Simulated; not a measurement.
Input file for the program: R-CCSD(T)/aug-cc-pVDZ on CHN (SMILES C#N).

Input:
```yaml
crystal:
  periodic: [false, false, false]
  atoms:
    - {symbol: C, position_ang: [-0.01203093, 0.58300668, 3.46570393]}
    - {symbol: N, position_ang: [-0.18440930, 0.87744658, 4.56026035]}
    - {symbol: H, position_ang: [0.14834960, 0.30848704, 2.44415403]}
basis:
  gaussian:
    orbitals: aug-cc-pVDZ
magnetization: {spin_polarized: false}
correlation: {method: ccsd_t, electrons: outside_noble_gas}
scf: {lower_state_search: off}
```

The log:

```
WARN dft: RAYON_NUM_THREADS=1 ignored (pool sized by the plan → 1); use --threads N
Functional definition: HF
these checks for a lower state are left out or cut short: stability, starts, cluster_reference, orbital_swaps, neighbouring_geometries, increment
integrals: 0.02 GiB planned
555 factors; integrals over basis functions are off by at most 9.6e-4 eV
mean field: 0.07 GiB planned
mean field evaluation 1: about -2525.6779 eV, gradient 2.8e1 eV
mean field evaluation 2: about -2525.6808 eV, gradient 2.8e1 eV
mean field evaluation 4: about -2527.5816 eV, gradient 2.6e0 eV
mean field evaluation 8: about -2527.6115 eV, gradient 1.5e-4 eV
mean field -2527.61147569 eV, -92.8880084549 hartree, gradient 1.4e-6 eV, S^2 0.000000; 0 other end points of the search recorded, 0 dependent functions left out
2 core orbitals not correlated
reference -2527.61147569 eV, -92.8880084549 hartree; 5, 5 occupied and 48, 48 virtual orbitals, 555 factors
second order -7.97110996 eV of doubles, -0.00000000 eV of singles
coupled cluster: 0.10 GiB planned
cycle   1  -7.85585623 eV  change    1.2e-1 eV  update   7.6e-2
cycle   2  -8.13283796 eV  change   -2.8e-1 eV  update   2.4e-2
cycle   3  -8.20148927 eV  change   -6.9e-2 eV  update   1.2e-2
cycle   4  -8.20296477 eV  change   -1.5e-3 eV  update   3.1e-3
cycle   5  -8.20606764 eV  change   -3.1e-3 eV  update   1.2e-3
cycle   6  -8.20642999 eV  change   -3.6e-4 eV  update   2.6e-4
cycle   7  -8.20646184 eV  change   -3.2e-5 eV  update   6.9e-5
cycle   8  -8.20650652 eV  change   -4.5e-5 eV  update   1.8e-5
cycle   9  -8.20651261 eV  change   -6.1e-6 eV  update   5.6e-6
perturbative correction -0.35821874 eV, -0.0131642958 hartree
Total energy: -2536.17620703 eV, -93.2027565264 hartree
Checks for a lower state left out: stability, starts, cluster_reference, orbital_swaps, neighbouring_geometries, increment
```

Self-consistency was reached.

Cost: about 1.0 core-seconds (a rough figure).
